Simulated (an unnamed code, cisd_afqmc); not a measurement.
System: Cl, charge 0, doublet.

Property: first ionisation energy (Cl+ (triplet) against Cl (doublet)), in eV. Open shells are spin-unrestricted; no spin-orbit coupling. Correlated methods leave the cores frozen. Rows without X2C or -DK are non-relativistic. AFQMC/CISD: phaseless, guided by CISD from CCSD amplitudes; bars are statistical, one sigma. Outlying blocks are dropped, and bars are widened where a walk drifts. Over all cases where full CI ran beside it in this data, AFQMC minus full CI had a median of +0.1 mEh and passed +0.4 mEh in a tenth of the cases. CBS(X,Y): correlation extrapolated as X^-3, Hartree-Fock from the larger set. A bracket is a step between two methods taken in the basis named. Functionals run without relativity, which enters their misses. 'core' is core correlation in cc-pwCVTZ (1s frozen past Ne), 'X2C' scalar relativity in cc-pVTZ-DK, both at CCSD(T). Full CI freezes restricted core orbitals, also for open shells; the composite that ends in it estimates full CI at the basis-set limit.

Measured: 12.97 eV (NIST values in pymatgen's periodic table), between the lowest fine-structure levels.

| level | program | first ionisation energy (eV) | error against that value |
|---|---|---|---|
| HF/aug-cc-pV(Q+d)Z | unnamed code | 11.77 | -1.20 |
| r2SCAN/def2-TZVPD | unnamed code | 13.01 | 0.04 |
| MP2/aug-cc-pV(D+d)Z | unnamed code | 12.61 | -0.36 |
| CCSD/CBS(aug-cc-pV(T+d)Z,aug-cc-pV(Q+d)Z) | unnamed code | 12.92 | -0.05 |
| CCSDT(Q)/aug-cc-pV(D+d)Z | unnamed code | 12.57 | -0.40 |
| CCSDTQ/aug-cc-pV(T+d)Z | unnamed code | 12.78 | -0.19 |
| AFQMC/CISD/aug-cc-pV(T+d)Z | cisd_afqmc | 12.78 ± 0.01 | -0.19 |
| FCI/aug-cc-pV(D+d)Z | unnamed code | 12.57 | -0.40 |
| CCSD(T)/CBS(aug-cc-pV(T+d)Z,aug-cc-pV(Q+d)Z) + [CCSDT(Q) - CCSD(T)]/aug-cc-pV(Q+d)Z + [CCSDTQ - CCSDT(Q)]/aug-cc-pV(D+d)Z + core + X2C | unnamed code | 12.99 | 0.02 |
| CCSD(T)/CBS(aug-cc-pV(T+d)Z,aug-cc-pV(Q+d)Z) + [CCSDT(Q) - CCSD(T)]/aug-cc-pV(Q+d)Z + [FCI - CCSDT(Q)]/aug-cc-pV(D+d)Z + core + X2C | unnamed code | 12.99 | 0.02 |

The unnamed code is a quantum-chemistry and plane-wave program.
